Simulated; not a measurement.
Born–Oppenheimer molecular dynamics of CHBCl (4 atoms, charge 0, multiplicity 2). It starts from a relaxed structure.

Method: UKS PBE-D4/def2-SVP.

```
ensemble        : NVT, Langevin thermostat
time step       : 0.5 fs
steps asked     : 129
set temperature : 2000 K
friction        : 0.005 /fs
seed            : 679830
```

First frame:

```xyz
4
Properties=species:S:1:pos:R:3
C -0.473 0.554 -0.413
B 0.300 -0.351 0.261
Cl 1.262 -1.475 1.099
H -1.088 1.272 -0.948
```

Task: What does the run give?

Result: All steps were run.

```json
{"steps done": "129", "time covered": "64.5 fs", "mean temperature over the second half": "886 K", "spread of the potential energy over the second half": "26.0 meV per atom", "mean potential energy of the second half above the start": "54.9 meV per atom"}
```

The mean temperature of the second half is 56 % below the set value. A run of 0.065 ps of so small a system gives no equilibrium averages.

Task: What happens to the structure?

Result: The same pairs are bonded in the first frame and the last. Pairs count as bonded within 1.25 times the sum of covalent radii (0.12 Å more for H–H). Another seed would give other details.

Task: How do temperature and energy run in time?

Result: 
| time (fs) | T (K) | potential energy less start (eV) |
| --- | --- | --- |
| 0.0 | 1500 | 0.000 |
| 2.0 | 1414 | 0.023 |
| 4.0 | 1384 | 0.033 |
| 6.0 | 1419 | 0.042 |
| 8.0 | 1481 | 0.055 |
| 10.0 | 1382 | 0.079 |
| 12.0 | 1357 | 0.113 |
| 14.0 | 1020 | 0.149 |
| 16.0 | 940 | 0.178 |
| 18.0 | 1034 | 0.203 |
| 20.0 | 810 | 0.224 |
| 22.0 | 714 | 0.222 |
| 24.0 | 782 | 0.214 |
| 26.0 | 797 | 0.205 |
| 28.0 | 998 | 0.197 |
| 30.0 | 1068 | 0.182 |
| 32.0 | 1029 | 0.159 |
| 34.0 | 1091 | 0.139 |
| 36.0 | 1125 | 0.105 |
| 38.0 | 1274 | 0.100 |
| 40.0 | 1340 | 0.098 |
| 42.0 | 1320 | 0.135 |
| 44.0 | 1273 | 0.155 |
| 46.0 | 1226 | 0.140 |
| 48.0 | 847 | 0.187 |
| 50.0 | 847 | 0.193 |
| 52.0 | 731 | 0.256 |
| 54.0 | 574 | 0.264 |
| 56.0 | 550 | 0.290 |
| 58.0 | 495 | 0.332 |
| 60.0 | 429 | 0.357 |
| 62.0 | 438 | 0.406 |
| 64.0 | 430 | 0.409 |

The run took 8.6 min on 1 thread of Arm Neoverse V1 (shared host), peak memory 0.11 GiB.
